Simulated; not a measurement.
Level of theory: LDA/cc-pVTZ // B3LYP-D3(BJ)/def2-TZVP.

Input:
```yaml
crystal:
  periodic: [false, false, false]
  atoms:
    - { symbol: C, position_ang: [1.304923, 0.264658, 0.461541] }
    - { symbol: C, position_ang: [-0.000014, -0.000003, 0.000004] }
    - { symbol: C, position_ang: [-0.494432, -1.319649, 0.003231] }
    - { symbol: C, position_ang: [-0.81051, 1.05499, -0.464759] }
    - { symbol: H, position_ang: [1.700711, 1.270463, 0.46611] }
    - { symbol: H, position_ang: [1.940508, -0.531973, 0.821709] }
    - { symbol: H, position_ang: [0.113053, -2.141066, 0.356155] }
    - { symbol: H, position_ang: [-1.492639, -1.54124, -0.347197] }
    - { symbol: H, position_ang: [-0.447857, 2.073177, -0.474465] }
    - { symbol: H, position_ang: [-1.813743, 0.870645, -0.82233] }
basis:
  gaussian: { orbitals: cc-pVTZ }
hamiltonian:
  xc: lda
magnetization:
  spin_polarized: true
  initial_magnetization: 2
```

Output:

```
WARN dft: RAYON_NUM_THREADS=2 ignored (pool sized by the plan → 2); use --threads N
Functional definition: SPW92
1016 factors; their error is unknown
mean field evaluation 1: about -4192.3194 eV, gradient 4.8e1 eV
mean field evaluation 2: about -4179.3845 eV, gradient 6.7e1 eV
mean field evaluation 4: about -4203.6049 eV, gradient 5.8e0 eV
mean field evaluation 8: about -4203.7300 eV, gradient 2.2e-2 eV
mean field evaluation 16: about -4203.7300 eV, gradient 2.3e-5 eV
mean field -4203.73000778 eV, -154.4842283953 hartree, gradient 2.3e-5 eV, S^2 2.009285; 0 other end points of the search recorded, 0 dependent functions left out
reference -4203.73003906 eV, -154.4842295448 hartree; 16, 14 occupied and 188, 190 virtual orbitals, 1016 factors
Total energy: -4203.73003906 eV, -154.4842295448 hartree
```
